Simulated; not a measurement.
## Match the barriers

Saddle point of C2H2ClF3, closed shell (C₂H₂ClF₃ (FC(F)C(F)Cl) → C₂HClF₂ (FC(F)=CCl) + HF; bonds formed: F1–H8; bonds broken: F1–C2, C5–H8), PBE0-D4/def2-TZVP structure:

F1  (-1.484, -0.935, -0.425)
C2  (0.344, -0.193, -0.603)
H3  (0.702, -1.206, -0.731)
Cl4  (0.240, 0.763, -1.964)
C5  (0.166, 0.351, 0.702)
F6  (0.858, -0.242, 1.687)
F7  (0.198, 1.676, 0.845)
H8  (-1.025, -0.214, 0.488)
(Å)

Basis: def2-TZVPP, with def2-QZVPP for the basis limit; cores frozen in the correlated methods. B3LYP uses VWN-RPA correlation. Extrapolation: Hartree–Fock as exp(−7.88 √X), correlation as X^−2.97. Four methods, as single points on the PBE0-D4 structures, gave these electronic barriers from the start structure: 66.31, 75.15, 82.94, 100.66 kcal/mol.

(1) The methods were, in alphabetical order, B3LYP-D4, CCSD(T), HF, SPW92. Which gave which? (A judgement: the text doesn't fix the answer.)

The T1 diagnostic stays at or below 0.021.

## Answers

(1) Computed: SPW92 66.31; B3LYP-D4 75.15; CCSD(T) 82.94; HF 100.66 kcal/mol. For comparison, CCSD(T) at an estimated basis limit (MP2 extrapolated from triple and quadruple zeta, plus CCSD(T) − MP2 in triple zeta) gives 81.95 kcal/mol.

For scale, one of the runs: CCSD(T)/def2-TZVPP, 225 basis functions (an equivalent command: `dft run in.yaml --threads 4`). Hardware: 4 CPU threads, shared host. Wall time 2.8 min; peak host memory 4.1 GiB.
